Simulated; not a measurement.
Compare A (`CCC(=O)OC`) with its isomer B (`C1COCOC1`).

Program: an electronic-structure code. Geometries: PBE0-D4/def2-TZVP. ΔE: electronic, gas phase. CCSD(T)/CBS is the MP2 limit (def2-TZVPP, def2-QZVPP) plus CCSD(T) − MP2 in def2-TZVPP, frozen cores. DFT in def2-TZVPP. B3LYP here is the variant with VWN-RPA as its local correlation; programs differ in this. One conformer a species, not always the lowest.

A:

Z-matrix (Å, degrees):
```
C
C 1 1.514
H 1 1.091 2 110.5
H 1 1.091 2 111.0 3 120.4
H 1 1.091 2 111.0 3 -120.3
C 2 1.503 1 112.9 3 -179.8
H 2 1.095 1 111.6 3 -58.8
H 2 1.094 1 111.7 3 58.9
O 6 1.341 2 111.0 1 -179.2
O 6 1.201 2 125.7 1 0.8
C 9 1.423 6 115.3 2 -179.9
H 11 1.088 9 105.9 6 179.8
H 11 1.091 9 110.7 6 -60.5
H 11 1.091 9 110.7 6 60.1
```

B:

```xyz
14

C     0.886   -0.818   -0.098
C    -0.570   -1.144    0.179
O    -1.129   -0.189    1.060
C    -0.996    1.099    0.543
O     0.333    1.480    0.364
C     0.981    0.626   -0.559
H     1.292   -1.491   -0.859
H     1.469   -0.946    0.818
H    -1.141   -1.152   -0.763
H    -0.688   -2.118    0.656
H    -1.435    1.785    1.266
H    -1.530    1.164   -0.424
H     0.514    0.736   -1.551
H     2.014    0.966   -0.631
```

(1) Which isomer does CCSD(T)/CBS put lower? Give the gap. (An estimate is asked.)

(2) Give E(B) − E(A) in kJ/mol with B2PLYP, r2SCAN-D4, B3LYP-D4, HF/def2-TZVPP, B3LYP, MP2/def2-TZVPP, PBE0-D4. (An estimate is asked.)

Largest T1 diagnostic: 0.013.

Results:

(1) The program gave: A, by 84.5 kJ/mol.

(2) The calculation gave: B2PLYP 99.6, r2SCAN-D4 95.3, B3LYP-D4 98.2, HF/def2-TZVPP 102.6, B3LYP 104.3, MP2/def2-TZVPP 87.7, PBE0-D4 82.2. None reverses the order clearly.

From PBE to PBE0 (25 % exact exchange), in def2-TZVPP and without D4, E(B) − E(A) moves by −11.7 kJ/mol. The D4 term adds −6.1 kJ/mol with B3LYP and −3.0 kJ/mol with PBE0; it sums over pairs of atoms, weighted by their polarisabilities, and B3LYP, whose exchange is more repulsive, gets the larger term.

Wall-clock times of runs on species here (14 atoms): PBE0-D4/def2-TZVPP single point (2 runs), 1.4 to 6.5 s each on 2 threads, plus one NVIDIA H100 GPU for one of the runs; r2SCAN-D4/def2-TZVPP single point (2 runs), 2 to 9 s each on 2 threads, plus one NVIDIA H100 GPU for one of the runs; MP2/def2-QZVPP single point (2 runs), 2.9 to 14 s each on one NVIDIA H100 GPU, with 2 threads; PBE0-D4/def2-TZVP vibrational analysis, 2.1 min on one NVIDIA H100 GPU, with 2 threads. The processor was AMD EPYC 7R13 (where recorded). Some hosts and some GPUs were shared, and the program was a development build.
